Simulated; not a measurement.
**HSiB, singlet: the ladder up to full CI**

Geometry: a point of a breathe scan, not a stationary point.

```yaml
atoms:
  - { symbol: Si, position_ang: [0.0000, 0.0000, 0.2568] }
  - { symbol: B, position_ang: [0.0000, 0.0000, -2.7480] }
  - { symbol: H, position_ang: [0.0000, 0.0000, 2.4912] }
```

Basis 6-31G. Only valence electrons are correlated (noble-gas cores frozen), which leaves 8 electrons in 18 orbitals. R marks a restricted (for open shells ROHF) determinant, U an unrestricted one. Active spaces: valence = (8e, 9o) chosen from the atoms' valence shells; pair = (2e, 2o) about the gap.

Full CI is exact within this basis and frozen core; it isn't the basis-set limit. The frozen core follows each run's orbitals, which can shift R against U totals by a few meV.

The determinant fills πx and πy unequally, so it is a mixture of Σ and Δ, which weighs on every level built on one determinant.

The UHF ⟨S²⟩ is 1.491. The T1 diagnostic (RCCSD) is 0.0836 and the largest doubles amplitude (RCCSD) is 0.566.

```csv
level,E − E(full CI) (kJ/mol),share of correlation (%),wall time
RHF,492.9,0.00,–
UHF†,278.5,–,–
RMP2,192.5,60.95,–
UMP2†,149.5,–,–
CISD,106.1,78.48,0.51 s
RCCSD*,32.8,93.34,–
UCCSD†,15.7,–,–
RCCSD(T)*,-3.0,100.60,1.7 s
UCCSD(T)†,7.1,–,6.5 s
BCCD(T)*,6.8,98.62,1.7 s
RCCSDT*,6.2,98.75,–
UCCSDT*†,-18.0,–,–
CISDTQ,11.9,97.59,3.1 s
RCCSDT(Q)*,1.5,99.70,2.8 s
UCCSDT(Q)*†,-30.6,–,14 s
RCCSDTQ*,0.7,99.85,23 s
UCCSDTQ*†,-26.8,–,97 s
```

An asterisk marks runs whose energy the program itself flagged as in doubt. A dagger marks rows that describe another state than the reference (another or a broken symmetry, a higher spin or other natural occupations), so the difference isn't the method's error.

The correlation energy at full CI, counted from RHF, is -5.109 eV. That run took 46 s on 1 thread of Arm Neoverse V1, shared host over 2,341,648 determinants.

Run but not shown, since their state or frozen core can't be matched to the reference's or they repeat it: CASSCF (pair space), NEVPT2 (pair space), MRCISD (pair space), MRCISD+Q (pair space), CASSCF (valence space), NEVPT2 (valence space), MRCISD (valence space), MRCISD+Q (valence space).

Times hold each run's SCF and search for its determinant on a shared host, so for small cases they say little of a method's own cost; they ran on 1 thread of Arm Neoverse V1.

More than 5 meV below full CI, which no variational method can be: RCCSD(T).

Unrestricted levels hold only the spin's projection, and here they fall towards a lower state of higher spin.

The full-CI state has the irrep A1 of C2v, in the program's axes (one component, if the state is degenerate).

Natural occupations of full CI about the gap: 1.950 1.891 1.816 0.799 0.758 0.269 0.256 0.166 0.061 0.008; effectively unpaired electrons, Σ n²(2−n)², 2.49. No single determinant describes this state well, so single-reference rows can miss without a flag.
